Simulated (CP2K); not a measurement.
# GFN2-xTB run of CClF3 (SMILES FC(F)(F)Cl)

What is the energy change on altering one bond length of CClF3 at GFN2-xTB? 

The results are computed with CP2K 2026.2.

4 further runs of the same task are left out: 4 that didn't finish.

### Step 1. The molecule

CClF3: 5 atoms, total charge 0, spin state singlet. As SMILES, `FC(F)(F)Cl`. Geometry: relaxed at PBE0-D4/def2-TZVP.

Bond lengths: F1–C2 1.322 Å, C2–F3 1.322 Å, C2–F4 1.322 Å, C2–Cl5 1.756 Å. Angles: F1–C2–F3 108.7°, F1–C2–F4 108.7°, F1–C2–Cl5 110.2°, F3–C2–F4 108.7°, F3–C2–Cl5 110.2°, F4–C2–Cl5 110.2°.

### Step 2. The energy at GFN2-xTB

molecule.inp reads:

```
&GLOBAL
  PROJECT_NAME molecule
  RUN_TYPE ENERGY
  PRINT_LEVEL MEDIUM
&END

&FORCE_EVAL
  METHOD QS
  &DFT
    &QS
      METHOD XTB
      EPS_DEFAULT 1.0E-10
      &XTB
        GFN_TYPE TBLITE
        &TBLITE
          METHOD GFN2
        &END
        CHECK_ATOMIC_CHARGES F
      &END
    &END
    &POISSON
      PERIODIC NONE
      POISSON_SOLVER ANALYTIC
    &END
    &SCF
      SCF_GUESS ATOMIC
      EPS_SCF 1.0E-07
      MAX_SCF 150
      ADDED_MOS 4
      &DIAGONALIZATION
        ALGORITHM STANDARD
      &END
      &MIXING
        METHOD DIRECT_P_MIXING
        ALPHA 0.4
      &END
      &SMEAR ON
        METHOD FERMI_DIRAC
        ELECTRONIC_TEMPERATURE [K] 300
      &END
    &END
    ! extra output
    &PRINT
      &MOMENTS
        PERIODIC F
        REFERENCE COM
        MAX_MOMENT 1
      &END
      &MO ON
        ENERGIES T
        OCCUPATION_NUMBERS T
        NDIGITS 6
        &EACH
          QS_SCF 0
        &END
        ADD_LAST NUMERIC
      &END
      &HIRSHFELD OFF
      &END
    &END
  &END
  ! structure
  &SUBSYS
    ! box in angstrom
    &CELL
      ABC 14.1 14.5 14.1
      PERIODIC NONE
    &END
    &COORD
      F      7.482650     7.036950     8.092050
      C      7.266750     6.935350     6.792050
      F      6.019350     6.543250     6.598850
      F      8.080650     6.018850     6.297450
      Cl     7.545250     8.481150     6.007950
    &END
  &END
&END
```

On the command line:

```
$ OMP_NUM_THREADS=1 cp2k.psmp -i molecule.inp > molecule.out 2>&1
```

What it wrote:

```text
CP2K| version string:                                       CP2K version 2026.2
[...]
 GLOBAL| Method name                                                        CP2K
[...]
 GLOBAL| Run type                                                         ENERGY
[...]
                             - Atoms:                                          5
[...]
                             - Spherical basis functions:                     25
[...]
 Number of electrons:                                                         32
[...]
  *** SCF run converged in    14 steps ***
[...]
  Fermi energy:                                                -0.25356510031944
[...]
 TB_DIPOLE| Moment [Debye]          0.05211687       0.28812964      -0.14598124
 TB_DIPOLE| Derivative [a.u.]       0.00000000       0.00000000       0.00000000
[...]
 ENERGY| Total FORCE_EVAL ( QS ) energy [hartree]            -20.881174732708786
[...]
```

It took 0.22 s on 1 thread of Arm Neoverse V2, shared host.

### Step 3. The distorted shape

calc.inp reads:

```
&GLOBAL
  PROJECT calc
  RUN_TYPE ENERGY
  PRINT_LEVEL MEDIUM
&END

&FORCE_EVAL
  METHOD Quickstep
  &DFT
    &QS
      METHOD XTB
      EPS_DEFAULT 1.0E-10
      &XTB
        GFN_TYPE TBLITE
        &TBLITE
          METHOD GFN2
        &END
        CHECK_ATOMIC_CHARGES F
      &END
    &END
    &POISSON
      PERIODIC NONE
      POISSON_SOLVER ANALYTIC
    &END
    &SCF
      SCF_GUESS ATOMIC
      EPS_SCF 1.0E-07
      MAX_SCF 150
      ADDED_MOS 4
      &DIAGONALIZATION
        ALGORITHM STANDARD
      &END
      &MIXING
        METHOD DIRECT_P_MIXING
        ALPHA 0.4
      &END
      &SMEAR ON
        METHOD FERMI_DIRAC
        ELECTRONIC_TEMPERATURE [K] 300
      &END
    &END
    &PRINT
      &MOMENTS
        PERIODIC F
        REFERENCE COM
        MAX_MOMENT 1
      &END
      &MO ON
        ENERGIES T
        OCCUPATION_NUMBERS T
        NDIGITS 6
        &EACH
          QS_SCF 0
        &END
        ADD_LAST NUMERIC
      &END
      &HIRSHFELD OFF
      &END
    &END
  &END
  &SUBSYS
    &CELL
      ABC 14.1 15.7 14.7
      PERIODIC NONE
    &END
    &COORD
      F      7.482650     7.018651     8.705679
      C      7.266750     6.917051     7.405680
      F      6.019350     6.524951     7.212480
      F      8.080650     6.000551     6.911080
      Cl     7.768042     9.699449     5.994320
    &END
  &END
&END
```

On the command line:

```
$ OMP_NUM_THREADS=1 cp2k.psmp -i calc.inp > calc.out 2>&1
```

What it wrote:

```text
CP2K| version string:                                       CP2K version 2026.2
[...]
 GLOBAL| Method name                                                        CP2K
[...]
 GLOBAL| Run type                                                         ENERGY
[...]
                             - Atoms:                                          5
[...]
                             - Spherical basis functions:                     25
[...]
 Number of electrons:                                                         32
[...]
  *** SCF run converged in    35 steps ***
[...]
  Fermi energy:                                                -0.44253039958300
[...]
 TB_DIPOLE| Moment [Debye]         -0.22405069      -1.24437474       0.63137435
 TB_DIPOLE| Derivative [a.u.]       0.00000000       0.00000000       0.00000000
[...]
 ENERGY| Total FORCE_EVAL ( QS ) energy [hartree]            -20.751261615008726
[...]
```

Run time: 0.24 s. Hardware: 1 thread of Arm Neoverse V2, shared host.

### Step 4. Outcome

Level: GFN2-xTB.

```
                                                          quantity         value
                                         first shape: total energy  -20.88117 Eh
            first shape: dipole moment (from atomic charges alone)        0.33 D
                                          first shape: HOMO energy     -13.38 eV
                                          first shape: LUMO energy      -6.02 eV
                                        first shape: HOMO–LUMO gap       7.36 eV
                                     distorted shape: total energy  -20.75126 Eh
        distorted shape: dipole moment (from atomic charges alone)        1.41 D
                                      distorted shape: HOMO energy     -12.15 eV
                                      distorted shape: LUMO energy     -11.96 eV
                                    distorted shape: HOMO–LUMO gap       0.19 eV
energy change with the C2–Cl5 bond stretched from 1.756 to 3.160 Å      3.535 eV
```

In words: One bond (distorted shape) is far stretched, which a spin-restricted single reference describes badly. With the C2–Cl5 bond stretched from 1.756 to 3.160 Å the energy rises by 3.54 eV (341 kJ/mol). The first shape isn't relaxed at this level, so the change isn't measured from a minimum. A restricted reference can't describe the breaking bond well at this length. The dipole (first shape) comes from point charges on the atoms alone, without atomic dipoles, so it is partial. The dipole (distorted shape) comes from point charges on the atoms alone, without atomic dipoles, so it is partial.
